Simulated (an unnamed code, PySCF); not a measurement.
System: C₂H₇Si, charge 0, multiplicity 2. It need not be the lowest isomer of its formula. 
Coordinates optimised at B3LYP-D3(BJ)/def2-TZVP (unnamed code):
SMILES: CC[SiH2]
```xyz
10

C     -1.5047    -0.6675    -0.3072
C     -0.6468     0.5680     0.0106
Si     1.1911     0.1706     0.1835
H     -1.1975    -1.1339    -1.2450
H     -1.4218    -1.4213     0.4779
H     -2.5602    -0.3992    -0.3998
H     -0.7649     1.3213    -0.7731
H     -0.9876     1.0359     0.9381
H      1.7371    -0.3998    -1.0789
H      1.4285    -0.7952     1.2917
```
Charge 0, spin multiplicity 2.


Wanted: enthalpy of formation at 298 K (from the atomisation energy, B3LYP-D3(BJ)/def2-TZVP harmonic zero-point and thermal terms from PySCF, and the atoms' enthalpies of formation in the G2/97 table, which holds older values for B and Si; no spin-orbit terms, and no core term in the frozen-core levels), in kJ/mol. Correlated levels leave the core frozen unless marked. Open shells are spin-unrestricted. No spin-orbit coupling. Non-relativistic. The coupled-cluster limit lacks core correlation, which all-electron functionals hold. CBS marks a two-point X^-3 extrapolation of the correlation energy; Hartree-Fock from the larger set.

```csv
level,program,enthalpy of formation at 298 K (kJ/mol)
HF/aug-cc-pV(T+d)Z,unnamed code,924.9
BLYP-D4/def2-TZVPD,unnamed code + dftd4,151.9
BLYP/def2-TZVPD,unnamed code,189.1
r2SCAN-D4/def2-TZVPD,unnamed code + dftd4,116.0
B97M-V/def2-TZVPD,unnamed code,123.6
B3LYP-D4/def2-TZVPD,unnamed code + dftd4,121.6
CAM-B3LYP-D4/def2-TZVPD,unnamed code + dftd4,112.0
```

### Question
Predict the CCSD(T)/CBS(aug-cc-pV(T+d)Z,aug-cc-pV(Q+d)Z) result (unnamed code).

### Answer
130.6 kJ/mol, so CAM-B3LYP-D4/def2-TZVPD differs from it by -18.6 kJ/mol.
